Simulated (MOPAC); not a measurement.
# CH6PSi− (SMILES [SiH3]C[PH-]): PM7

What is the electrostatic solvation energy at fixed shape (COSMO, ethanol) of CH6PSi− at PM7? 

The calculation is run with MOPAC 23.2.5.

4 further runs of the same task are left out: 3 that didn't finish, 1 set aside as unsound or not needed.

### Step 1. The molecule

CH6PSi−: 9 atoms, total charge -1, spin state singlet. As SMILES, `[SiH3]C[PH-]`. The shape is that of a GFN2-xTB optimisation. This is one conformer, not always the lowest.

Bond lengths: Si1–C2 1.880 Å, C2–P3 1.870 Å, Si1–H4 1.465 Å, Si1–H5 1.491 Å, Si1–H6 1.470 Å, C2–H7 1.093 Å, C2–H8 1.093 Å, P3–H9 1.367 Å. Some angles: Si1–C2–P3 109.2°, Si1–C2–H7 111.0°, Si1–C2–H8 112.9°, P3–C2–H7 106.0°, P3–C2–H8 110.1°, C2–Si1–H4 112.8°, C2–Si1–H5 111.1°, C2–Si1–H6 112.8°, C2–P3–H9 93.7°, H7–C2–H8 107.5°.

### Step 2. The energy at PM7

File ch6psi.mop:

```
SCFCRT=1D-9 BONDS CHARGE=-1 1SCF PM7 THREADS=1 AUX(PRECISION=6)


Si    0.000000  0    0.000000  0    0.000000  0   0   0   0
C     1.880083  1    0.000000  0    0.000000  0   1   0   0
P     1.869764  1  109.151590  1    0.000000  0   2   1   0
H     1.464591  1  112.774140  1  -61.958160  1   1   2   3
H     1.490885  1  105.831490  1  121.677680  1   1   4   2
H     1.469854  1  109.354760  1  111.985520  1   1   4   5
H     1.092910  1  105.950300  1 -119.556610  1   2   3   1
H     1.093290  1  107.477980  1  117.700720  1   2   7   3
H     1.367461  1   93.684890  1  174.721430  1   3   2   7
```

Launch:

```console
$ mopac ch6psi.mop
```

ch6psi.out:

```text
MOPAC v23.2.5
PM7 CALCULATION RESULTS
[...]
           Empirical Formula: C H6 Si P  =     9 atoms
      MOLECULAR POINT GROUP   :   C1
[...]
     SCF FIELD WAS ACHIEVED
[...]
          FINAL HEAT OF FORMATION =        -13.85829 KCAL/MOL =     -57.98309 KJ/MOL
          COSMO AREA              =        119.73 SQUARE ANGSTROMS
          COSMO VOLUME            =        110.04 CUBIC ANGSTROMS
          IONIZATION POTENTIAL    =          4.051265 EV
          HOMO LUMO ENERGIES (EV) =         -4.051  4.060
          NO. OF FILLED LEVELS    =         10
          MOLECULAR WEIGHT        =         77.1177         POINT GROUP:  C1
[...]
                             CARTESIAN COORDINATES
   1   Si        0.000000000     0.000000000     0.000000000
   2    C        1.880083000     0.000000000     0.000000000
   3    P        2.493493882     1.766279849     0.000000000
   4    H       -0.566942402     0.634848920     1.191876654
   5    H       -0.537059103    -1.390717635    -0.014493585
   6    H       -0.569080958     0.625284450    -1.202346456
   7    H        2.271221793    -0.453770185     0.914087158
   8    H        2.306277979    -0.545893586    -0.845955706
   9    H        1.992290779     2.033377190    -1.243946963
           Empirical Formula: C H6 Si P  =     9 atoms
      MOLECULAR POINT GROUP   :   C1
[...]
              NET ATOMIC CHARGES AND DIPOLE CONTRIBUTIONS
  ATOM NO.   TYPE          CHARGE      No. of ELECS.   s-Pop       p-Pop       d-Pop
    1         Si           0.016714        3.9833     0.88671     2.94043     0.15615
    2          C          -0.432882        4.4329     1.01887     3.41401
    3          P          -1.315887        6.3159     1.83454     4.43363     0.04772
    4          H           0.050589        0.9494     0.94941
    5          H           0.030066        0.9699     0.96993
    6          H           0.035800        0.9642     0.96420
    7          H           0.211943        0.7881     0.78806
    8          H           0.195258        0.8047     0.80474
    9          H           0.208398        0.7916     0.79160
 DIPOLE           X         Y         Z       TOTAL
 POINT-CHG.    -6.989    -6.577    -1.103     9.660
 HYBRID         0.870     0.205    -0.440     0.996
 SUM           -6.119    -6.372    -1.543     8.968
[...]
 * JOB ENDED NORMALLY *
[...]
```

It took 0.04 s on 1 thread of Arm Neoverse N1, shared host.

### Step 3. The energy at PM7 (COSMO ethanol)

Edit ch6psi.mop of step 2 so:

```diff
@@ -1,2 +1,2 @@
-SCFCRT=1D-9 BONDS CHARGE=-1 1SCF PM7 THREADS=1 AUX(PRECISION=6)
+PM7 1SCF EPS=24.9 SCFCRT=1D-9 CHARGE=-1 BONDS AUX(PRECISION=9) THREADS=1
```

Launch:

```console
$ mopac ch6psi.mop
```

ch6psi.out:

```text
MOPAC v23.2.5
PM7 CALCULATION RESULTS
[...]
           Empirical Formula: C H6 Si P  =     9 atoms
      MOLECULAR POINT GROUP   :   C1
[...]
     SCF FIELD WAS ACHIEVED
[...]
          FINAL HEAT OF FORMATION =       -105.04758 KCAL/MOL =    -439.51905 KJ/MOL
          VAN DER WAALS AREA      =        119.73 SQUARE ANGSTROMS
          DIELECTRIC ENERGY       =         -4.22296 EV
          COSMO AREA              =        119.73 SQUARE ANGSTROMS
          COSMO VOLUME            =        110.04 CUBIC ANGSTROMS
          IONIZATION POTENTIAL    =         10.608312 EV
          HOMO LUMO ENERGIES (EV) =        -10.608 -1.555
          NO. OF FILLED LEVELS    =         10
          MOLECULAR WEIGHT        =         77.1177         POINT GROUP:  C1
[...]
                             CARTESIAN COORDINATES
   1   Si        0.000000000     0.000000000     0.000000000
   2    C        1.880083000     0.000000000     0.000000000
   3    P        2.493493882     1.766279849     0.000000000
   4    H       -0.566942402     0.634848920     1.191876654
   5    H       -0.537059103    -1.390717635    -0.014493585
   6    H       -0.569080958     0.625284450    -1.202346456
   7    H        2.271221793    -0.453770185     0.914087158
   8    H        2.306277979    -0.545893586    -0.845955706
   9    H        1.992290779     2.033377190    -1.243946963
           Empirical Formula: C H6 Si P  =     9 atoms
      MOLECULAR POINT GROUP   :   C1
[...]
              NET ATOMIC CHARGES AND DIPOLE CONTRIBUTIONS
  ATOM NO.   TYPE          CHARGE      No. of ELECS.   s-Pop       p-Pop       d-Pop
    1         Si           0.010093        3.9899     0.89360     2.94694     0.14936
    2          C          -0.452747        4.4527     1.03722     3.41553
    3          P          -1.516153        6.5162     1.82429     4.64327     0.04860
    4          H           0.060284        0.9397     0.93972
    5          H           0.105925        0.8941     0.89408
    6          H           0.066867        0.9331     0.93313
    7          H           0.230912        0.7691     0.76909
    8          H           0.231930        0.7681     0.76807
    9          H           0.262891        0.7371     0.73711
 DIPOLE           X         Y         Z       TOTAL
 POINT-CHG.    -8.739    -8.265    -1.623    12.138
 HYBRID         1.188     0.347    -0.365     1.290
 SUM           -7.551    -7.918    -1.989    11.121
[...]
 * JOB ENDED NORMALLY *
[...]
```

Wall time 0.04 s (1 thread of Arm Neoverse N1, shared host).

### Step 4. Summary of results

At PM7:

| quantity | value |
| --- | --- |
| gas phase: HOMO energy | -4.05 eV |
| gas phase: LUMO energy | 4.06 eV |
| gas phase: HOMO–LUMO gap | 8.11 eV |
| gas phase: heat of formation | -13.9 kcal/mol |
| COSMO, ethanol: HOMO energy | -10.61 eV |
| COSMO, ethanol: LUMO energy | -1.55 eV |
| COSMO, ethanol: HOMO–LUMO gap | 9.05 eV |
| COSMO, ethanol: heat of formation | -105.0 kcal/mol |
| energy change from gas to solvent at fixed shape | -3.954 eV |

**Reading.** The solvent model (COSMO, ethanol) lowers the energy by 3.95 eV (−382 kJ/mol) at the same shape. It holds the electrostatic part alone, without cavity or dispersion terms.
